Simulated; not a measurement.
The input, for the program:

```yaml
crystal:
  periodic: [false, false, false]
  atoms:
    - {symbol: C, position_ang: [0.000000, -0.672762, 0.785956]}
    - {symbol: C, position_ang: [0.000000, 0.672762, 0.785956]}
    - {symbol: C, position_ang: [0.000000, -0.781980, -0.721909]}
    - {symbol: C, position_ang: [0.000000, 0.781980, -0.721909]}
    - {symbol: H, position_ang: [0.000000, -1.422393, 1.572502]}
    - {symbol: H, position_ang: [0.000000, 1.422393, 1.572502]}
    - {symbol: H, position_ang: [-0.889310, -1.239242, -1.167852]}
    - {symbol: H, position_ang: [0.889310, -1.239242, -1.167852]}
    - {symbol: H, position_ang: [0.889310, 1.239242, -1.167852]}
    - {symbol: H, position_ang: [-0.889310, 1.239242, -1.167852]}
basis:
  gaussian: {orbitals: cc-pVDZ}
hamiltonian: {xc: {name: PBE}}
correlation: {method: rpa, electrons: outside_noble_gas}
```

```sh
$ dft run in.yaml --threads 1 --pin off --events-out ev --progress --plain --max-ram 4096MiB --backend cpu
```

The program prints:

```
784 factors; integrals over basis functions are off by at most 7.5e-4 eV
mean field evaluation 1: about -4229.3733 eV, gradient 5.8e1 eV
mean field evaluation 2: about -4229.3658 eV, gradient 5.8e1 eV
mean field evaluation 4: about -4238.4789 eV, gradient 4.7e0 eV
mean field evaluation 8: about -4238.5310 eV, gradient 8.1e-2 eV
mean field evaluation 16: about -4238.5310 eV, gradient 4.9e-6 eV
mean field -4238.53099725 eV, -155.7631411694 hartree, gradient 2.5e-6 eV, S^2 0.000000; 0 other end points of the search recorded, 0 dependent functions left out
4 core orbitals not correlated: weight in the atoms' cores, before any rotation towards them, 1.000 or more for the frozen orbitals, at most 0.000 for the correlated occupied ones
reference -4214.62636224 eV, -154.8846620359 hartree; 11, 11 occupied and 71, 71 virtual orbitals, 784 factors
Total energy: -4238.74230180 eV, -155.7709064682 hartree
```

Ran on 1 thread of AMD EPYC 7R13, shared host: 2.4 s wall, 0.15 GiB peak host memory.
